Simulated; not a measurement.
We consider Al2CdS4 (I-4, No. 82), described by BLYP (plane waves, PAW).

Settings: plane-wave cutoff 520 eV, 10×10×10 k mesh, Fermi–Dirac smearing 0.01 eV, scalar-relativistic PAW data made under PBE.

Cell (relaxed at this level):

Al2CdS4 has the tetragonal space group I-4 (No. 82), Pearson symbol tI14. Cell: a = 5.7426 Å, b = 5.7426 Å, c = 10.4401 Å, α = 90.00°, β = 90.00°, γ = 90.00°. Al1 on 2b is surrounded by 4 S at 2.299 Å (tetrahedral). Al2 on 2d is coordinated by 4 S at 2.289 Å (tetrahedral). Cd on 2a is coordinated by 4 S at 2.614 Å (tetrahedral). S on 8g is coordinated by 2 Al at 2.289–2.299 Å and 1 Cd at 2.614 Å (trigonal pyramidal). (Neighbours: up to the widest gap in distance over summed covalent radii, below 1.35, at either atom; cation-cation and far metal-metal contacts left out.)
(The calculation used a cell of 7 atoms; values per cell refer to that cell.)

### Question
Give the computed bulk modulus B0, band gap, smallest direct gap on the k points sampled and pressure derivative B′ of the bulk modulus.

### Answer

- bulk modulus B0: 37.0 GPa
- band gap: 2.41 eV
- smallest direct gap on the k points sampled: 2.53 eV
- pressure derivative B′ of the bulk modulus: 3.3

Note: the volume lies 9 % above that of the published cell; the bulk modulus comes from volumes at which shape and atoms were relaxed.

Spin–orbit coupling is not included.

Static lattice: no zero-point or thermal effects.

The program is a code for electronic structure.
